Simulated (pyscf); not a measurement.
A first-order saddle from PySCF, ωB97X-D3(BJ)/def2-SVP:

```xyz
10

F     -1.9518     0.3616     1.9445
C     -2.1337    -0.5486     1.0086
F     -0.6072    -1.3643     0.8923
O     -2.2928    -0.0302    -0.2151
Si    -1.0618     0.1750    -1.3014
F      0.2024     0.8917    -0.6532
F     -0.6263    -1.1990    -1.9774
F     -1.6617     1.1171    -2.4378
H     -2.8496    -1.3291     1.2910
H      0.5240    -1.9145     0.8208
```
Charge 0, spin multiplicity 2.

Surface: doublet, charge 0. Lowest wavenumbers (cm⁻¹): 1984i, 43, 78, 110, 195.

Problem. Which two sides does it connect, and which bonds change?

Solution. F–CH(F)–O–Si(F)(F)–F + H atom (H•) ⇌ F–CH•–O–Si(F)(F)–F + hydrogen fluoride (HF), an atom transfer read from left to right: C–F broken and F–H formed. At ωB97M-D3(BJ)/def2-TZVP it lies +1.57 eV from the left side and +2.08 eV from the right (each side as separated species at their lowest minima found). This is the saddle that the search found; another between the same sides may lie lower. The angle at the transferred F is 178°.
